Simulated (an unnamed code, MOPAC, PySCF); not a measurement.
Dimer: CH4 (SMILES C) (first 5 atoms) with C2H6 (SMILES CC); geometry from B3LYP-D3(BJ)/def2-TZVP, rigid monomers moved along the line of their centres of mass till C1···H9 is 2.77 Å.
(charge 0, multiplicity 1):
```xyz
13

C     -0.02753     0.02288     0.12921
H     -0.98491    -0.49550     0.09257
H      0.26732     0.31150    -0.87885
H     -0.11932     0.91198     0.75091
H      0.72671    -0.63828     0.55383
C     -0.39969    -0.65254     3.62680
C      0.42691     0.62982     3.60072
H      0.19722    -1.50240     3.96439
H     -0.78677    -0.89426     2.63544
H     -1.25322    -0.56074     4.30169
H      0.81281     0.87407     4.59255
H     -0.16936     1.47926     3.26100
H      1.28119     0.53788     2.92733
```

Counterpoise-corrected where a basis set is named; no monomer relaxation. Rows marked so take none.

Cores are frozen in the correlated methods. Rows in 3-21G, 6-31G* carry no dispersion term and start afresh at each structure (6-31G* with six Cartesian d functions). MP2/6-31G* freezes PySCF's default core. The state that AM1, PM3, PM7 reach isn't checked; PM7 holds dispersion and hydrogen-bond terms.

Codes used: unnamed code; MOPAC for AM1, PM3, PM7 (differences of heats of formation); PySCF for 3-21G rows, 6-31G* rows, the dispersion terms. Values without a source in brackets are computed.

Other levels give for the interaction energy: PBE/def2-TZVPPD 0.49; B3LYP/def2-TZVPPD 1.26; B3LYP-D3(BJ)/def2-TZVPPD -0.48; wB97M-V/def2-TZVPPD -0.47; CCSD(T)/aug-cc-pVDZ -0.24 kcal/mol.

Common cheap choices:

| level | interaction energy (kcal/mol) |
|---|---|
| AM1 | -0.14 |
| PM3 | -0.94 |
| PM7 | -0.63 |
| HF/3-21G (no counterpoise) | 1.21 |
| BP86/6-31G* (no counterpoise) | 1.36 |
| B3LYP/6-31G* | 1.25 |
| M06-2X/6-31G* (no counterpoise) | -0.92 |
| MP2/6-31G* (no counterpoise) | 0.24 |
